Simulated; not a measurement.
Molecular dynamics of H3N2O, charge +1

The input (input.yaml):

```yaml
crystal:
  periodic: [false, false, false]
  atoms:
    - { symbol: O, position_ang: [-0.165236, 0.210788, -1.076772] }
    - { symbol: H, position_ang: [-0.037802, 0.090064, -0.046692] }
    - { symbol: H, position_ang: [-0.831615, -0.40827, -1.46015] }
    - { symbol: H, position_ang: [0.682516, 0.164043, -1.580171] }
    - { symbol: "N", position_ang: [0.227915, -0.04953, 2.634009] }
    - { symbol: "N", position_ang: [0.124222, -0.006995, 1.529677] }
total_charge: 1
basis:
  gaussian: { orbitals: def2-SVP }
hamiltonian:
  xc: pbe
  dispersion: d4
md:
  timestep: 2.5
  n_steps: 40
  ensemble: nvt_nose_hoover
  temperature: 100.0
  initial_velocities: maxwell_boltzmann
  seed: 115851
  nose_hoover: { tau: 20.0, chain_length: 5 }
scf:
  lower_state_search: "off"
```

Launched with:

```bash
$ dft run input.yaml --threads 1 --pin off --max-ram 2048MiB --backend cpu --events-out ev --progress --plain --runs-dir out
```

It starts from a relaxed structure.

Output, in part (step lines, the closing report, with atoms numbered from 0):

```
md step     0: t =     0.00 fs  T =   100.0 K  F+E_penalty+E_count = -5058.73780202 eV  E_kin = 0.051704 eV  conserved = -5058.68609802 eV  (15 SCF iters)
[... lines left out ...]
Total energy: -5052.74104247 eV, -185.6848084400 hartree
Atom 0 at    -0.020810     0.405814    -1.127365 Å, force    -4.625960     0.886492     2.955637 eV/Å
Atom 1 at     0.169085     0.484368    -0.127771 Å, force    -0.120091    -0.118902    -0.667775 eV/Å
Atom 2 at    -4.031039    -4.062081    -2.480851 Å, force    -0.047700    -0.039645    -0.023941 eV/Å
Atom 3 at     0.773612     0.268863    -1.528648 Å, force     4.778907    -0.768637    -2.401571 eV/Å
Atom 4 at     0.144187    -0.124650     2.692081 Å, force     0.021507    -0.029204     0.075267 eV/Å
Atom 5 at     0.251784     0.072388     1.604974 Å, force    -0.006664     0.069896     0.062383 eV/Å
Dipole moment:    -1.553143    -1.849049    -1.893601 e Å
```

The steps, from the saved trajectory:

```csv
time (fs),T (K),potential energy less start (eV),conserved less start (meV/atom)
0.0,100,0.000,0.00
2.5,58,0.052,5.12
5.0,67,0.028,1.72
7.5,74,0.017,0.29
10.0,54,0.056,4.88
12.5,82,0.019,1.00
15.0,69,0.052,4.84
17.5,68,0.090,10.60
20.0,119,0.039,5.89
22.5,92,0.142,19.70
25.0,114,0.240,37.12
27.5,237,0.161,32.72
30.0,244,0.459,81.45
32.5,633,0.960,197.84
35.0,446,1.203,227.76
37.5,938,0.287,136.63
40.0,913,1.243,331.74
42.5,2575,2.287,727.75
45.0,258,3.044,717.27
47.5,1119,2.441,711.25
50.0,2943,0.339,618.63
52.5,15909,7.948,5642.66
55.0,24404,6.182,15417.44
57.5,4205,6.195,15412.54
60.0,1610,6.040,15401.92
62.5,793,6.108,15415.85
65.0,511,6.085,15419.04
67.5,413,5.981,15411.85
70.0,265,6.100,15430.68
72.5,290,6.079,15437.81
75.0,343,5.953,15430.43
77.5,202,6.180,15463.62
80.0,355,6.268,15498.66
82.5,433,6.131,15493.19
85.0,129,6.259,15496.02
87.5,372,6.219,15516.45
90.0,350,6.161,15513.97
92.5,102,6.114,15490.34
95.0,205,5.911,15468.60
97.5,182,5.897,15468.13
100.0,71,5.997,15477.55
```

The run went to its last step. The conserved energy changed by up to 16000 meV per atom, so the integration failed: the time step of 2.5 fs is too long for the fastest motions that this run met, and the later frames carry no physical meaning.

Parted: O1–H3 0.99 → 6.15 Å. It ends as H + H2O + N2 (total charge +1). Pairs count as bonded within 1.25 times the sum of covalent radii (0.12 Å more for H–H).

Last frame:

```xyz
6
Properties=species:S:1:pos:R:3
O -0.021 0.406 -1.127
H 0.169 0.484 -0.128
H -4.031 -4.062 -2.481
H 0.774 0.269 -1.529
N 0.144 -0.125 2.692
N 0.252 0.072 1.605
```

The run took 22 s on 1 thread of Arm Neoverse V2, with other jobs on the host, peak memory 0.09 GiB.
